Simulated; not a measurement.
Input file for the program: R-CCSD(T)/aug-cc-pVDZ on CH5N (SMILES CN) with ghost functions, monomers drawn apart or pushed together.

Input:
```yaml
crystal:
  periodic: [false, false, false]
  atoms:
    - {symbol: C, position_ang: [0.32310421, -0.46418298, 4.58397267]}
    - {symbol: N, position_ang: [-0.61172221, 0.52297165, 4.03244022]}
    - {symbol: H, position_ang: [1.30678067, -0.30433399, 4.14307452]}
    - {symbol: H, position_ang: [-0.00372926, -1.46385561, 4.29666235]}
    - {symbol: H, position_ang: [0.41995791, -0.43371066, 5.67509281]}
    - {symbol: H, position_ang: [-0.33182186, 1.46430254, 4.28281180]}
    - {symbol: H, position_ang: [-1.54617872, 0.38431965, 4.39819355]}
basis:
  gaussian:
    orbitals: aug-cc-pVDZ
    ghost_atoms:
      - {symbol: O, position_ang: [0.03629895, 0.48707082, 0.46075964]}
      - {symbol: H, position_ang: [-0.30128015, 0.52749047, 1.38019827]}
      - {symbol: H, position_ang: [-0.52079858, -0.15249446, 0.00807339]}
magnetization: {spin_polarized: false}
correlation: {method: ccsd_t, electrons: outside_noble_gas}
scf: {lower_state_search: off}
```

It printed:

```
WARN dft: RAYON_NUM_THREADS=1 ignored (pool sized by the plan → 1); use --threads N
Functional definition: HF
these checks for a lower state are left out or cut short: stability, starts, cluster_reference, orbital_swaps, neighbouring_geometries, increment
integrals: 0.26 GiB planned
1182 factors; integrals over basis functions are off by at most 9.2e-4 eV
mean field: 0.26 GiB planned
mean field evaluation 1: about -2588.9601 eV, gradient 3.2e1 eV
mean field evaluation 2: about -2588.9603 eV, gradient 3.2e1 eV
mean field evaluation 4: about -2591.3395 eV, gradient 2.6e0 eV
mean field evaluation 8: about -2591.3638 eV, gradient 1.8e-4 eV
mean field -2591.36380676 eV, -95.2308634090 hartree, gradient 2.3e-6 eV, S^2 0.000000; 0 other end points of the search recorded, 0 dependent functions left out
2 core orbitals not correlated
reference -2591.36380676 eV, -95.2308634090 hartree; 7, 7 occupied and 123, 123 virtual orbitals, 1182 factors
second order -9.33128254 eV of doubles, -0.00000000 eV of singles
coupled cluster: 0.76 GiB planned
cycle   1  -9.84397002 eV  change   -5.1e-1 eV  update   6.1e-2
cycle   2  -10.08921460 eV  change   -2.5e-1 eV  update   1.8e-2
cycle   3  -10.13066880 eV  change   -4.1e-2 eV  update   7.0e-3
cycle   4  -10.13010049 eV  change    5.7e-4 eV  update   1.8e-3
cycle   5  -10.13021375 eV  change   -1.1e-4 eV  update   6.9e-4
cycle   6  -10.13028539 eV  change   -7.2e-5 eV  update   2.4e-4
cycle   7  -10.13021074 eV  change    7.5e-5 eV  update   9.4e-5
cycle   8  -10.13019572 eV  change    1.5e-5 eV  update   3.7e-5
cycle   9  -10.13019544 eV  change    2.8e-7 eV  update   1.4e-5
perturbative correction -0.29129836 eV, -0.0107050173 hartree
Total energy: -2601.78530056 eV, -95.6138462423 hartree
Checks for a lower state left out: stability, starts, cluster_reference, orbital_swaps, neighbouring_geometries, increment
```

The calculation finished and met its thresholds.

Cost: about 13 core-seconds (a rough figure).
